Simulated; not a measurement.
The input, for the program:

```yaml
crystal:
  periodic: [false, false, false]
  atoms:
    - {symbol: Si, position_ang: [0.000000, -0.156972, 0.087314]}
    - {symbol: H, position_ang: [0.000000, 3.463587, -3.610276]}
    - {symbol: H, position_ang: [0.000000, 0.910332, 1.177326]}
basis:
  gaussian: {orbitals: aug-cc-pVDZ}
magnetization: {spin_polarized: true, initial_magnetization: 0}
hamiltonian: {xc: hf}
output: {forces: true, orbitals: {seedname: orbitals}}
```

```sh
$ dft run in.yaml --threads 1 --pin off --events-out ev --progress --plain --max-ram 2393MiB
```

Log:

```
446 factors; integrals over basis functions are off by at most 9.0e-4 eV
mean field evaluation 1: about -7882.8541 eV, gradient 1.0e1 eV
mean field evaluation 2: about -7882.8540 eV, gradient 1.0e1 eV
mean field evaluation 4: about -7883.5703 eV, gradient 7.3e0 eV
mean field evaluation 8: about -7885.4564 eV, gradient 1.2e0 eV
mean field evaluation 16: about -7886.0604 eV, gradient 3.7e0 eV
mean field evaluation 32: about -7889.3894 eV, gradient 3.1e-10 eV
mean field evaluation 64: about -7889.3892 eV, gradient 4.3e-4 eV
mean field evaluation 96: about -7889.3891 eV, gradient 1.5e-2 eV
mean field evaluation 128: about -7889.3891 eV, gradient 2.0e-4 eV
mean field evaluation 160: about -7889.3766 eV, gradient 6.5e-1 eV
mean field evaluation 192: about -7887.0885 eV, gradient 4.7e-1 eV
mean field evaluation 224: about -7885.4788 eV, gradient 1.9e-5 eV
mean field -7889.38944760 eV, -289.9297145789 hartree, gradient 8.4e-11 eV, S^2 1.019169; 5 other end points of the search recorded, 0 dependent functions left out
the calculation of the forces begins
reference -7889.38944760 eV, -289.9297145789 hartree; 8, 8 occupied and 37, 37 virtual orbitals, 446 factors
Total energy: -7889.38944760 eV, -289.9297145789 hartree
Atom 0 at     0.000000    -0.156972     0.087314 Å, force     0.000000    -0.026383    -0.028331 eV/Å
Atom 1 at     0.000000     3.463587    -3.610276 Å, force     0.000000    -0.000700     0.000732 eV/Å
Atom 2 at     0.000000     0.910332     1.177326 Å, force     0.000000     0.027083     0.027599 eV/Å
Dipole moment:    -0.000000     0.035245     0.039730 e Å
```

Forces (eV/Å):
```
Si   0.000 -0.026 -0.028
H    0.000 -0.001  0.001
H    0.000  0.027  0.028
```

Ran on 1 thread of Arm Neoverse V1, shared host: 1.4 s wall, 0.19 GiB peak host memory.
